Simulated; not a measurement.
# 1T (CdI2-type) HfSe2: smallest direct gap on the k points sampled by level of theory

No measured value is used here.

```csv
level (code),value (eV)
LDA+SOC,1.06
BLYP,1.41
PBEsol+SOC,1.13
r²SCAN+SOC,1.52
B3LYP (VWN-RPA form),2.57
HSE06+SOC,1.97
r²SCAN0,3.13
r²SCANh,2.28
Hartree–Fock,8.16
```

At these levels the smallest gap is indirect and lower: LDA+SOC 0.16, BLYP 0.50, PBEsol+SOC 0.21, r²SCAN+SOC 0.62, B3LYP (VWN-RPA form) 1.56, HSE06+SOC 0.94, r²SCAN0 2.01, r²SCANh 1.25, Hartree–Fock 6.72 eV. Computed values are for a static lattice. Spin–orbit coupling is included only where a level's name says +SOC; with heavier elements it mostly lowers gaps and can invert bands.  All levels use the same published cell (a = 3.748 Å, c = 6.159 Å) and the same atomic positions, not relaxed level by level. Cutoffs and k meshes differ between the levels. The program's density-functional and Hartree–Fock values are scalar-relativistic unless marked +SOC, with PAW data made under PBE.

The program is a code for electronic structure.
